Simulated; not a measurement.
The cluster C₆ (the lowest singlet isomer of a short search) was relaxed with PBE0-D4 (def2-SVP, def2-SVPD) in these states: charge -1 doublet, neutral singlet. The geometries follow in no particular order.

A:

```
atom    x (Å)    y (Å)    z (Å)
  C1   0.9183   1.1210   0.2767
  C2   0.9667  -0.1896   0.4730
  C3  -0.6802  -0.8304  -0.2050
  C4  -1.3051   0.2559  -0.6385
  C5   0.3868  -1.3769   0.3618
  C6  -0.2865   1.0199  -0.2680
```

B:

```tsv
atom	x (Å)	y (Å)	z (Å)
C1	-0.4067	1.4687	0.0849
C2	0.0115	0.6205	-0.8942
C3	0.2900	-1.0474	-0.0606
C4	-0.0162	-0.8701	1.2540
C5	0.4229	-0.5986	-1.3389
C6	-0.3016	0.4269	0.9548
```

Judge from the bond lengths which geometry belongs to which state (an estimate).

A is the neutral singlet (C4–C6 1.326 Å, C2–C5 1.326 Å, C1–C6 1.326 Å); B is the charge -1 doublet (C4–C6 1.361 Å, C2–C5 1.361 Å, C1–C6 1.361 Å).

Wall-clock times with 6 atoms in the input: PBE0-D4/def2-SVPD relaxation, 18 s; PBE0-D4/def2-SVP relaxation, 24 s. They ran on 2 threads of Arm Neoverse V1. This isn't a like-for-like benchmark. The hosts were shared, so the times are rough. The program was a development build.
